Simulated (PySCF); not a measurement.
Compound: C3H5FO.
SMILES with atom numbers: `[F:1][CH:2]1[CH2:3][O:4][CH2:5]1` (hydrogens: H6 on C2; H7, H8 on C3; H9, H10 on C5)

Method used: MP2 and CCSD/aug-cc-pVDZ in PySCF, restricted Hartree–Fock reference, frozen core, non-relativistic, gas phase, PBE0-D3(BJ)/def2-SVP geometry.

E(HF) = -290.80221 Eh.

Question: How large is the problem?

Answer: 160 basis functions and 40 electrons; 5 orbitals frozen, which leaves o = 15 correlated occupied and v = 140 virtual orbitals. That is o·v = 2100 singles and o·v(o·v + 1)/2 = 2206050 distinct closed-shell doubles amplitudes before symmetry; the costliest CCSD step grows as o²v⁴ = 8.6 × 10^10.

Question: What are the MP2 and CCSD correlation energies?

Answer: MP2 -0.8203 Eh and CCSD -0.8582 Eh, which gives totals of -291.62248 and -291.66041 Eh. That is 0.778 eV for each correlated electron at CCSD (2253 kJ/mol in all, 0.294 % of the total energy); MP2 gives 95.6 % of the CCSD value.

Question: What is the T1 diagnostic?

Answer: 0.0122, below the customary warning level of 0.02. It is the norm of the spatial-orbital singles amplitudes over the root of the number of correlated electrons, so the norm is 0.067.

Question: How does correlation change the dipole moment?

Answer: HF gives 1.31 D and CCSD (unrelaxed density) 1.19 D, a change of -0.12 D.

Connected triples and the basis-set limit are missing.

One conformer stands for the species.

Timing: the PySCF run behind this (10 atoms in its input) took 6.5 min on one thread of Arm Neoverse V1, with a peak memory of 2.9 GiB. The host was shared, so the time is rough.
